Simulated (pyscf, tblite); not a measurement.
## Routes from O=Nb(Cl)(Cl)–Cl + H atom (H•)

Candidate steps break at most two bonds and form at most two. Each was searched with GFN2-xTB (tblite) first. Structures and frequencies: ωB97X-D3(BJ)/def2-SVP in PySCF. Energies: ωB97M-D3(BJ)/def2-TZVP, kcal/mol, from the separated reactants, doublet surface; ΔG‡ with ideal gas, 1 atm, RRHO with modes under 100 cm⁻¹ raised to 100, one conformer, R ln 2 for chiral ones without a mode under 150 cm⁻¹.

| products | type | ΔE‡ | ΔE | ΔG‡ 298 K | ΔG‡ 900 K | ν‡ (cm⁻¹) |
|---|---|---|---|---|---|---|
| [HO–Nb(Cl)(Cl)–Cl]• | addition | 8.5 | -42.8 | 15.8 | 30.2 | 1383i |
| [O=Nb(Cl)–Cl]• + HCl | atom transfer | 10.4 | -3.9 | 16.2 | 28.7 | 1675i |

Row 2: On the product side the descent ends in an adduct with a Cl–Nb contact, 15.4 kcal/mol under the separated species and 24.1 kcal/mol under the saddle at ωB97X-D3(BJ)/def2-TZVP. 

Candidates for which no direct saddle was found, with how the search ended (this doesn't prove that none exists):
- •O–NbH(Cl)(Cl)–Cl: no maximum along the driven path
- O=NbH(Cl)–Cl + Cl: saddle found joins the same species on both sides

Plain bond fissions and candidates not yet searched are not listed, and one of them may be faster. Each barrier is that of the saddle found; lower ones may exist. Open-shell species with a d-block atom are single-reference here; other states, and whether the spin sits on metal or ligand, were not checked. Elements past Kr carry the def2 core potentials, without spin-orbit coupling.
